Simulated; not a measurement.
Molecule: C5H12O, charge 0, multiplicity 1. SMILES: CCC[C@H](C)O
Geometry from a B3LYP-D3(BJ)/def2-TZVP optimisation:
```xyz
18

C     -2.7078    -0.6533    -0.4154
C     -1.5179     0.0262     0.2558
C     -0.2222    -0.1456    -0.5323
C      0.9870     0.5091     0.1175
C      2.2368     0.4064    -0.7456
O      1.1832    -0.1391     1.3803
H     -2.5390    -1.7282    -0.5173
H     -3.6239    -0.5148     0.1617
H     -2.8814    -0.2510    -1.4169
H     -1.3770    -0.3749     1.2610
H     -1.7252     1.0950     0.3754
H     -0.3435     0.2752    -1.5357
H     -0.0050    -1.2114    -0.6603
H      0.7579     1.5707     0.2909
H      3.0943     0.8693    -0.2502
H      2.0930     0.9136    -1.7019
H      2.4782    -0.6406    -0.9389
H      1.9499     0.2533     1.8107
```


Quantity: enthalpy of formation at 298 K (from the atomisation energy, B3LYP-D3(BJ)/def2-TZVP harmonic zero-point and thermal terms from the program, and the atoms' enthalpies of formation in the G2/97 table; no spin-orbit terms, and no core term in the frozen-core levels), in kJ/mol. Valence correlation only, unless marked. Open shells are spin-unrestricted. Spin-orbit coupling is left out. Non-relativistic. The coupled-cluster limit lacks core correlation, which all-electron functionals hold. Basis-set limits of correlation are two-point, X^-3; Hartree-Fock from the larger set.

| level | program | enthalpy of formation at 298 K (kJ/mol) |
|---|---|---|
| B3LYP-D4/def2-TZVPD | unnamed code + dftd4 | -296.8 |
| B2PLYP-D3(BJ)/def2-TZVPD | unnamed code + dftd3 | -234.5 |

### Question
Estimate the value at CCSD(T)/CBS(cc-pVTZ,cc-pVQZ) as computed with an electronic-structure code.

### Answer
-303.3 kJ/mol
